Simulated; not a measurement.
**What it costs to change the join: rock-salt TaN (1 1 0) on monoclinic HfO2 (0 1 0)**

Periodic stacks without vacuum, rock-salt TaN (1 1 0) on monoclinic HfO2 (0 1 0); both interfaces of a cell carry the change. As cut, the substrate ends in O and O planes and the film in NTa and NTa planes. The oxide layer of the unchanged cell is short of oxygen, Hf6O11 rather than HfO2, so the energies hold for an oxygen-poor stack, not for a stoichiometric one. All cells share the in-plane lattice within 0.1 %; atoms, period and the film's lateral shift were relaxed first with the CHGNet potential, then at PBE, once from one start each, so registries can end apart. The unchanged cell is such a single relaxation too: if a lower arrangement of it exists, the changes cost more than shown.

Plane-wave PAW runs of the program, PBE at 420 eV, without spin–orbit coupling or a Hubbard term. The stacks are run without spin polarisation. The cells are models built for this series, cut from the relaxed bulk crystals, not measured interface structures.

| cell | atoms gained or lost | period at the end (Å) | total energy (eV) | energy per atom added, swapped in or removed (eV) |
|---|---|---|---|---|
| unchanged | – | 25.73 | -650018.910 | – |
| 1 Al added at each interface | +2 Al | 26.19 | -651096.275 | ? |
| 1 O added at each interface | +2 O | 26.07 | -651157.434 | -4.29 |
| 2 Al on Ta sites at each interface | +4 Al, −4 Ta | 25.33 | -612440.685 | -0.19 |
| 2 Mg on Ta sites at each interface | +4 Mg, −4 Ta | 25.14 | -617990.851 | -1.43 |
| 2 O on N sites at each interface | −4 N, +4 O | 26.03 | -650751.836 | -2.28 |
| 2 Si on Ta sites at each interface | +4 Si, −4 Ta | 25.75 | -612830.851 | +0.57 |
| one O vacancy in the substrate about 2 Å from each interface | −2 O | 25.61 | -648878.284 | +5.35 |

References, each relaxed at the same level, per atom: Al from fcc Al, -537.505 eV; Mg from hcp Mg, -1923.802 eV; N from N2 molecule in a box, -384.013 eV; O from O2 molecule in a box, -564.968 eV; Si from silicon, -635.810 eV; Ta from bcc Ta, -9932.250 eV. O2 is the spin-polarised triplet, which PBE overbinds. Gases are single molecules in a box, without zero-point energy.

Problem. Work out the missing value, for «1 Al added at each interface», and say where it stands among the rows.

Solution. [-651096.275 − (-650018.910) − 2 × (-537.505)] / 2 = -1.18 eV, number 4 of 7 from the lowest. A positive value means that the change costs energy against the references at 0 K, at PBE.
